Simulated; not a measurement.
A calculation on Si (I4₁/amd, No. 141; start mp-92; another form than the element's usual one) returned lattice constant a 4.759 Å, lattice parameter c 2.618 Å, equilibrium volume per atom 14.83 Å³/atom.

Problem. Which level of theory produced these numbers?
A) LDA
B) r²SCAN
C) r²SCAN+rVV10
D) PBEsol

Solution. A, LDA

The others give: PBEsol 4.783 Å, 2.627 Å, 15.02 Å³/atom; r²SCAN 4.774 Å, 2.681 Å, 15.28 Å³/atom; r²SCAN+rVV10 4.772 Å, 2.673 Å, 15.22 Å³/atom.

Unless a cell is named, each level is at its own relaxed cell (LDA 14.83, PBEsol 15.02, r²SCAN 15.28, r²SCAN+rVV10 15.22 Å³/atom).

Caveats: the relaxation could not lower the start's symmetry, so the cell can be a saddle point above a distorted one (PBEsol, r²SCAN, r²SCAN+rVV10, LDA). The program's density-functional and Hartree–Fock values are scalar-relativistic unless marked +SOC, with PAW data made under PBE.

A start named mp-… is a Materials Project structure, which can be a computed phase never made.
